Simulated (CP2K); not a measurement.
# [CF2]+ (SMILES F[C+]F) at GFN1-xTB

What is the vertical doublet–quartet gap of [CF2]+ at GFN1-xTB? 

Program for the calculation: CP2K 2026.2.

## (1) The molecule

[CF2]+ has 3 atoms, charge +1, and is taken as a doublet. SMILES: `F[C+]F`. The coordinates come from a PBE0-D4/def2-TZVP relaxation.

Bond lengths: F1–C2 1.214 Å, C2–F3 1.214 Å. Angles: F1–C2–F3 124.6°.

## (2) A single-point energy at GFN1-xTB

File molecule.xyz:

```xyz
3

F      0.379110     0.972980     0.316190
C      0.275710    -0.221360     0.127270
F     -0.654830    -0.751620    -0.443470
```

File run.inp:

```
&GLOBAL
    PROJECT run
    RUN_TYPE ENERGY
    PRINT_LEVEL MEDIUM
&END GLOBAL

&FORCE_EVAL
    METHOD QS
    &DFT
        CHARGE 1
        MULTIPLICITY 2
        UKS T
        ! Quickstep
        &QS
            METHOD XTB
            EPS_DEFAULT 1.0E-10
            &XTB
                GFN_TYPE 1
                CHECK_ATOMIC_CHARGES F
            &END XTB
        &END QS
        ! isolated system
        &POISSON
            PERIODIC NONE
            POISSON_SOLVER ANALYTIC
        &END POISSON
        ! self-consistent field
        &SCF
            SCF_GUESS ATOMIC
            EPS_SCF 1.0E-07
            MAX_SCF 150
            &DIAGONALIZATION
                ALGORITHM STANDARD
            &END DIAGONALIZATION
            &MIXING
                METHOD BROYDEN_MIXING
                ALPHA 0.2
                NBUFFER 8
            &END MIXING
        &END SCF
        &PRINT
            &MOMENTS
                PERIODIC F
                REFERENCE COM
                MAX_MOMENT 1
            &END MOMENTS
            &MO ON
                ENERGIES T
                OCCUPATION_NUMBERS T
                NDIGITS 6
                &EACH
                    QS_SCF 0
                &END EACH
                ADD_LAST NUMERIC
            &END MO
            &HIRSHFELD OFF
            &END HIRSHFELD
        &END PRINT
    &END DFT
    &SUBSYS
        &CELL
            ABC 13 13.7 12.8
            PERIODIC NONE
        &END CELL
        &TOPOLOGY
            COORD_FILE_NAME molecule.xyz
            COORD_FILE_FORMAT XYZ
            &CENTER_COORDINATES
            &END CENTER_COORDINATES
        &END TOPOLOGY
    &END SUBSYS
&END FORCE_EVAL
```

Run with:

```
$ OMP_NUM_THREADS=1 cp2k.psmp -i run.inp > run.out 2>&1
```

Log (excerpt; [...] marks lines left out):

```text
CP2K| version string:                                       CP2K version 2026.2
[...]
 GLOBAL| Method name                                                        CP2K
[...]
 GLOBAL| Run type                                                         ENERGY
[...]
                             - Atoms:                                          3
[...]
                             - Spherical basis functions:                     12
[...]
 Number of electrons:                                                          9
[...]
     1 NoMix/Diag. 0.20E+00    0.0     0.62223281       -11.4596896628 -1.15E+01
[...]
    21 Broy./Diag. 0.20E+00    0.0     0.00000006       -11.6446474211 -4.07E-07
  *** SCF run converged in    21 steps ***
[...]
 TB_DIPOLE| Moment [Debye]          1.08955833      -0.87477435       0.50295523
 TB_DIPOLE| Derivative [a.u.]       0.00000000       0.00000000       0.00000000
[...]
 ENERGY| Total FORCE_EVAL ( QS ) energy [hartree]            -11.644647421103453
[...]
```

Wall time 2.3 s (1 thread of Intel Xeon at 2.50GHz (Skylake/Cascade Lake), shared host); peak memory 0.19 GiB.

## (3) The quartet

molecule.xyz is that of step 2.

File run.inp:

```
&GLOBAL
 PROJECT run
 RUN_TYPE ENERGY
 PRINT_LEVEL MEDIUM
&END GLOBAL
&FORCE_EVAL
 METHOD Quickstep
 &DFT
  CHARGE 1
  MULTIPLICITY 4
  SPIN_POLARIZED T
  &QS
   METHOD XTB
   EPS_DEFAULT 1.0E-10
   &XTB
    GFN_TYPE 1
    CHECK_ATOMIC_CHARGES F
   &END XTB
  &END QS
  &POISSON
   PERIODIC NONE
   POISSON_SOLVER ANALYTIC
  &END POISSON
  &SCF
   SCF_GUESS ATOMIC
   EPS_SCF 1.0E-07
   MAX_SCF 150
   &DIAGONALIZATION
    ALGORITHM STANDARD
   &END DIAGONALIZATION
   &MIXING
    METHOD BROYDEN_MIXING
    ALPHA 0.2
    NBUFFER 8
   &END MIXING
  &END SCF
  &PRINT
   &MOMENTS
    PERIODIC F
    REFERENCE COM
    MAX_MOMENT 1
   &END MOMENTS
   &MO ON
    ENERGIES T
    OCCUPATION_NUMBERS T
    NDIGITS 6
    &EACH
     QS_SCF 0
    &END EACH
    ADD_LAST NUMERIC
   &END MO
   &HIRSHFELD OFF
   &END HIRSHFELD
  &END PRINT
 &END DFT
 &SUBSYS
  &CELL
   ABC [angstrom] 13 13.7 12.8
   PERIODIC NONE
  &END CELL
  &TOPOLOGY
   COORD_FILE_NAME molecule.xyz
   COORD_FILE_FORMAT XYZ
   &CENTER_COORDINATES
   &END CENTER_COORDINATES
  &END TOPOLOGY
 &END SUBSYS
&END FORCE_EVAL
```

Run with:

```
$ OMP_NUM_THREADS=1 cp2k.psmp -i run.inp -o run.out
```

Log (excerpt; [...] marks lines left out):

```text
CP2K| version string:                                       CP2K version 2026.2
[...]
 GLOBAL| Method name                                                        CP2K
[...]
 GLOBAL| Run type                                                         ENERGY
[...]
                             - Atoms:                                          3
[...]
                             - Spherical basis functions:                     12
[...]
 Number of electrons:                                                         10
[...]
     1 NoMix/Diag. 0.20E+00    0.0     0.09974047       -11.3455670535 -1.13E+01
[...]
    17 Broy./Diag. 0.20E+00    0.0     0.00000002       -11.3524903957  9.40E-08
  *** SCF run converged in    17 steps ***
[...]
 TB_DIPOLE| Moment [Debye]          0.63358794      -0.50868204       0.29247376
 TB_DIPOLE| Derivative [a.u.]       0.00000000       0.00000000       0.00000000
[...]
 ENERGY| Total FORCE_EVAL ( QS ) energy [hartree]            -11.352490395744274
[...]
```

Wall time 2.1 s (1 thread of Intel Xeon at 2.50GHz (Skylake/Cascade Lake), shared host); peak memory 0.19 GiB.

## (4) What came out

Level: GFN1-xTB.

```
                                        quantity         value
                           doublet: total energy  -11.64465 Eh
     doublet: HOMO energy (highest over α and β)     -22.85 eV
                      doublet: dispersion energy  -0.67 kJ/mol
                           quartet: total energy  -11.35249 Eh
     quartet: HOMO energy (highest over α and β)     -19.24 eV
                      quartet: dispersion energy  -0.67 kJ/mol
vertical energy of the quartet above the doublet      7.950 eV
```

In words: The method runs without spin polarisation, so open shells lack the exchange term that lowers high spin: such gaps come out too high and can have the wrong sign. At this shape the quartet lies 7.95 eV (767 kJ/mol) above the doublet.
